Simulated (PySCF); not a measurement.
# BH2Cl− (SMILES [BH2-]Cl): UMP2/STO-6G

What is the energy change on altering one bond length of BH2Cl− at UMP2/STO-6G? Input form: a Python script.

The calculation is run with PySCF 2.14.0.

10 further runs of the same task are left out: 1 that didn't finish, 9 set aside as unsound or not needed.

### 1 The structure to begin with

The species is BH2Cl− (4 atoms), meant as a doublet with charge -1. SMILES: `[BH2-]Cl`. The shape is that of a GFN2-xTB optimisation.

Bond lengths: B1–Cl2 1.923 Å, B1–H3 1.212 Å, B1–H4 1.212 Å. Angles: Cl2–B1–H3 107.8°, Cl2–B1–H4 107.8°, H3–B1–H4 115.8°.

### 2 The energy at UMP2/STO-6G

Contents of input.xyz:

```xyz
4
BClH2
B     -0.072740    -0.194320    -0.337270
Cl     1.390160     0.062360     0.884750
H     -0.963970    -0.752550     0.264630
H     -0.353460     0.884500    -0.812110
```

Contents of run.py:

```python
# [BH2-]Cl
from pyscf import gto, mp

molecule = gto.M(
    atom='input.xyz',
    spin=1,
    verbose=3,
    basis='sto-6g',
    max_memory=1860,
    charge=-1,
)

mf = molecule.UHF()
mf.conv_tol = 1e-10
mf.kernel()
if not mf.converged:
    mf = mf.newton().run(mf.mo_coeff, mf.mo_occ)

pt = mp.MP2(mf, frozen=6).run()
e_final = pt.e_tot
print(f'total energy: {e_final:.8f} hartree')
```

Started as:

```sh
$ OMP_NUM_THREADS=1 python run.py
```

Standard output:

```text
converged SCF energy = -483.655305644396  <S^2> = 0.75546173  2S+1 = 2.0054543
E(UMP2) = -483.687085828391  E_corr = -0.0317801839949508
E(SCS-UMP2) = -483.692086652817  E_corr = -0.0367810084209602
total energy: -483.68708583 hartree
```

Run time: 0.71 s. Hardware: 1 thread of Arm Neoverse V2, shared host; peak memory 0.12 GiB.

### 3 The distorted shape, same level

Contents of input.py:

```python
from pyscf import gto, scf, mp

system = gto.Mole()
system.atom = '''
B      1.209825     0.476672    -1.547247
Cl     3.974306     0.961727     0.762036
H     -1.821639    -1.422113     0.500078
H      0.679341     2.515346    -2.444565
'''
system.spin = 1
system.max_memory = 1860
system.unit = 'bohr'
system.verbose = 4
system.basis = 'sto-6g'
system.charge = -1
system.build()

calc0 = scf.UHF(system)
calc0.conv_tol = 1e-10
calc0.kernel()
if not calc0.converged:
    calc0 = calc0.newton().run(calc0.mo_coeff, calc0.mo_occ)

pt = mp.MP2(calc0, frozen=6).run()
e_final = pt.e_tot
print('Final energy', e_final)
```

Started as:

```sh
$ OMP_NUM_THREADS=1 python input.py
```

Standard output:

```text
PySCF version 2.14.0

[INPUT] num. atoms = 4
[INPUT] num. electrons = 25
[INPUT] charge = -1
[INPUT] spin (= nelec alpha-beta = 2S) = 1
[INPUT] symmetry False subgroup None
[INPUT] Mole.unit = bohr
[INPUT] Symbol           X                Y                Z      unit          X                Y                Z       unit  Magmom
[INPUT]  1 B      0.640211819201   0.252243959484  -0.818767852064 AA    1.209825000000   0.476672000000  -1.547247000000 Bohr   0.0
[INPUT]  2 Cl     2.103112164423   0.508924011526   0.403252085101 AA    3.974306000000   0.961727000000   0.762036000000 Bohr   0.0
[INPUT]  3 H     -0.963969845323  -0.752549790953   0.264629881282 AA   -1.821639000000  -1.422113000000   0.500078000000 Bohr   0.0
[INPUT]  4 H      0.359491775644   1.331063780779  -1.293608088613 AA    0.679341000000   2.515346000000  -2.444565000000 Bohr   0.0

[... 88 lines left out ...]
converged SCF energy = -483.4855642178  <S^2> = 1.1548444  2S+1 = 2.3705226
[... 1 line left out ...]
******** <class 'pyscf.mp.ump2.UMP2'> ********
nocc = (np.int64(7), np.int64(6)), nmo = (10, 10)
frozen orbitals 6
E(UMP2) = -483.514330307469  E_corr = -0.0287660896686202
E(SCS-UMP2) = -483.51795359256  E_corr = -0.0323893747591328
E_corr(same-spin) = -0.00245761481909008
E_corr(oppo-spin) = -0.0263084748495301
Final energy -483.51433030746904
```

Run time: 0.7 s. Hardware: 1 thread of Arm Neoverse V2, shared host; peak memory 0.12 GiB.

### 4 What came out

At UMP2/STO-6G, 6 core orbitals frozen:

| quantity | value |
| --- | --- |
| first shape: total energy | -483.68709 Eh |
| first shape: HOMO energy (Hartree–Fock orbitals) (highest over α and β) | 1.30 eV |
| first shape: LUMO energy (Hartree–Fock orbitals) (lowest over α and β) | 17.54 eV |
| first shape: correlation energy (6 core orbitals frozen) | -31.8 mEh |
| first shape: ⟨S²⟩ of the reference determinant | 0.755 |
| distorted shape: total energy | -483.51433 Eh |
| distorted shape: HOMO energy (Hartree–Fock orbitals) (highest over α and β) | 1.58 eV |
| distorted shape: LUMO energy (Hartree–Fock orbitals) (lowest over α and β) | 15.21 eV |
| distorted shape: correlation energy (6 core orbitals frozen) | -28.8 mEh |
| distorted shape: ⟨S²⟩ of the reference determinant | 1.155 |
| energy change with the B1–H3 bond stretched from 1.212 to 2.181 Å | 4.701 eV |

**Reading.** With the B1–H3 bond stretched from 1.212 to 2.181 Å the energy rises by 4.70 eV (454 kJ/mol). The first shape isn't relaxed at this level, so the change isn't measured from a minimum. The minimal basis adds a large error of its own. Mulliken charges (first shape) of the mean-field density run from -0.56 on Cl2 to -0.05 on B1. The HOMO (first shape) lies at positive energy, 1.30 eV: the electron is unbound at this level or held by a compact basis; values depend on the basis. ⟨S²⟩ (distorted shape) is 1.15 where a pure doublet has 0.75: the reference is spin-contaminated. The HOMO (distorted shape) lies at positive energy, 1.58 eV: the electron is unbound at this level or held by a compact basis; values depend on the basis.
